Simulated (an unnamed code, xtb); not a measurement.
One start relaxed at several levels (xtb for GFN2-xTB, else the unnamed code in def2-TZVP; correlated levels with the program's default frozen cores; the unnamed code runs restricted): OH2, start shape: bent 120.

```xyz
3

O     -0.0995    -0.2109    -0.2220
H      0.0056     0.7207    -0.4537
H      0.0939    -0.5098     0.6757
```
Charge 0, spin multiplicity 1.

Bonds are judged by distance (1.2 times the sum of covalent radii, 1.32 for bridging hydrogen, 1.5 where pieces are held stiffly; atoms across a flat four-ring of two O, N, S or halogen bridges, and doubly bridged s-block atoms, are not joined).

```json
[
 {"level": "GFN2-xTB", "first stationary point": "minimum", "lowering from it (kcal/mol)": "0.0", "final structure": "same bonds, bent, 107°", "point group": "C2v", "O–H bonds (Å)": "0.959", "lowest mode (cm⁻¹)": "1540", "rough cost (core-s, shared machine)": "-"},
 {"level": "HF", "first stationary point": "minimum", "lowering from it (kcal/mol)": "0.0", "final structure": "same bonds, bent, 107°", "point group": "C2v", "O–H bonds (Å)": "0.942", "lowest mode (cm⁻¹)": "1734", "rough cost (core-s, shared machine)": "0.8"},
 {"level": "r2SCAN0", "first stationary point": "minimum", "lowering from it (kcal/mol)": "0.0", "final structure": "same bonds, bent, 105°", "point group": "C2v", "O–H bonds (Å)": "0.955", "lowest mode (cm⁻¹)": "1645", "rough cost (core-s, shared machine)": "2"},
 {"level": "MP2", "first stationary point": "minimum", "lowering from it (kcal/mol)": "0.0", "final structure": "same bonds, bent, 105°", "point group": "C2v", "O–H bonds (Å)": "0.962", "lowest mode (cm⁻¹)": "1613", "rough cost (core-s, shared machine)": "1"},
 {"level": "CCSD(T)", "first stationary point": "minimum", "lowering from it (kcal/mol)": "0.0", "final structure": "same bonds, bent, 105°", "point group": "C2v", "O–H bonds (Å)": "0.963", "lowest mode (cm⁻¹)": "1630", "rough cost (core-s, shared machine)": "5"}
]
```
